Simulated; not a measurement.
Isolated molecules relaxed with PBE0-D4/def2-TZVP; ΔE leaves out vibrations. CCSD(T)/CBS is the MP2 limit (def2-TZVPP, def2-QZVPP) plus CCSD(T) − MP2 in def2-TZVPP, frozen cores. This one scheme is used for every species. DFT in def2-TZVPP. B3LYP here is the variant with VWN-RPA as its local correlation; programs differ in this.

`N#CC=C=O` + H–F → `O=C=CF` + `C#N`  (substitution at a C–C bond)

```json
{"level": "PBE0-D4", "ΔE (kcal/mol)": "34.7"}
{"level": "BLYP", "ΔE (kcal/mol)": "30.3"}
{"level": "r2SCAN", "ΔE (kcal/mol)": "34.1"}
{"level": "B3LYP", "ΔE (kcal/mol)": "31.5"}
{"level": "HF/def2-TZVPP", "ΔE (kcal/mol)": "31.1"}
{"level": "MP2/def2-QZVPP", "ΔE (kcal/mol)": "37.9"}
{"level": "MP2/CBS(def2)", "ΔE (kcal/mol)": "38.3"}
{"level": "CCSD/CBS(def2)", "ΔE (kcal/mol)": "33.2"}
```

Q: What does CCSD(T)/CBS give? (Best estimate.)

A: The calculation gave: +33.7 kcal/mol. The listed levels differ from it by 1.0, -3.4, 0.4, -2.2, -2.6, 4.2, 4.6, -0.5 kcal/mol.

Q: What do rigid-rotor, harmonic-oscillator terms from PBE0-D4/def2-TZVP frequencies (298.15 K, 1 bar) make of the CCSD(T)/CBS value? (An estimate is asked.)

A: The calculation gave: ΔZPE = +0.1 kcal/mol, ΔH = +33.5 kcal/mol, ΔS = 9 J/(mol·K), ΔG = +32.8 kcal/mol.

Largest T1 diagnostic among the species: 0.017.

The D4 term adds +1.0 kcal/mol with B3LYP and +0.5 kcal/mol with PBE0; it sums over pairs of atoms, weighted by their polarisabilities, and B3LYP, whose exchange is more repulsive, gets the larger term. From BLYP to BHLYP (50 % exact exchange), in def2-TZVPP and without D4, ΔE moves by +1.9 kcal/mol.

CCSD(T)/CBS has its own doubt, a few kJ/mol and more with outer-core shells, so smaller differences from it don't rank the levels.

Wall times of runs on species here (2 to 6 atoms): PBE0-D4/def2-TZVPP single point (4 runs), 0.15 to 1 s each; MP2/def2-QZVPP single point (2 runs), 4.6 to 6 s each; PBE0-D4/def2-TZVP relaxation (4 runs), 0.76 to 11 s each; PBE0-D4/def2-TZVP vibrational analysis (4 runs), 1.2 to 32 s each. They ran on 2 to 4 threads of Arm Neoverse V1 or Arm Neoverse V2 (where recorded). Some hosts were shared with other jobs. The program was a development build.
